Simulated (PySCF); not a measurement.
Species: 3-chloro-1-butene, C4H7Cl.
Numbering: `[CH2:1]=[CH:2][C@H:3]([CH3:4])[Cl:5]` (hydrogens: H6, H7 on C1; H8 on C2; H9 on C3; H10, H11, H12 on C4)

Torsions of this conformer, `[CH2:1]=[CH:2][C@H:3]([CH3:4])[Cl:5]`: C1–C2–C3–C4 -122°.

The closed-shell ground state was solved at several levels (PySCF, density fitting, gas phase, non-relativistic). Geometry: PBE0-D3(BJ)/def2-SVP, one conformer, isolated molecule.

```json
{"level": "mPW1PW91/pcSseg-2", "basis functions": "285", "HOMO (eV)": "-7.84", "LUMO (eV)": "-0.48", "gap (eV)": "7.36", "dipole (D)": "2.13"}
{"level": "CAM-B3LYP/def2-SVPD", "basis functions": "163", "HOMO (eV)": "-9.20", "LUMO (eV)": "0.62", "gap (eV)": "9.82", "dipole (D)": "2.19"}
```

Task: Estimate the row for PBE0/pcSseg-1, a basis of 127 functions; the other rows only guide the guess.

Result: HOMO -7.84 eV, LUMO -0.39 eV, gap 7.45 eV, dipole 2.20 D.

Task: Over all these levels, which gives the widest orbital gap and which the narrowest?

Result: CAM-B3LYP/def2-SVPD (range-separated hybrid) has the widest, 9.82 eV, and mPW1PW91/pcSseg-2 (global hybrid, 25 % exact exchange) the narrowest, 7.36 eV. Functional and basis both differ between the two, so the spread mixes both effects.

Task: How far do the dipole and the HOMO energy spread over the levels?

Result: The dipole runs from 2.13 to 2.20 D (mean 2.17 D) and the HOMO from -9.20 to -7.84 eV.

Wall-clock times with 12 atoms in the input: PBE0/pcSseg-1 NMR shielding, 9.5 s; mPW1PW91/pcSseg-2 NMR shielding, 32 s; TDDFT CAM-B3LYP/def2-SVPD, 1.9 min. They ran on one thread (processor not recorded). Each time covers all that its run computed.
